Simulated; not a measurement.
Input:

```yaml
crystal:
  periodic: [false, false, false]
  atoms:
    - { symbol: Si, position_ang: [-0.2447, 0.3125, -0.4779] }
    - { symbol: Cl, position_ang: [-0.825, -1.3787, 1.2522] }
    - { symbol: H, position_ang: [0.4131, -0.2424, -1.6463] }
    - { symbol: H, position_ang: [-1.6631, 0.4345, -0.8394] }
    - { symbol: Cl, position_ang: [0.1629, 2.1075, 0.3056] }
    - { symbol: H, position_ang: [0.8577, -0.9204, 1.0155] }
    - { symbol: H, position_ang: [1.2991, -0.3131, 0.3903] }
basis:
  gaussian: { orbitals: def2-SVP }
hamiltonian:
  xc: pbe0
relax:
  f_tol: 0.15
  max_steps: 25
  restrain:
    - { distance: [0, 6], at: 1.42, k: 30.0 }
    - { distance: [5, 1], at: 1.33, k: 30.0 }
    - { distance: [0, 1], at: 3.43, k: 30.0 }
    - { distance: [5, 6], at: 1.92, k: 30.0 }
```

Launched with:

```bash
$ dft run input.yaml --threads 2 --pin off --max-ram 3072MiB --backend cpu --events-out ev --progress --plain --runs-dir out
```

Hardware: 2 threads of Arm Neoverse V1, on a shared host.

Task: Roughly how long does this run take, and how much memory?

Result: 12 s, with a peak of 0.14 GiB, for 8 ionic steps.
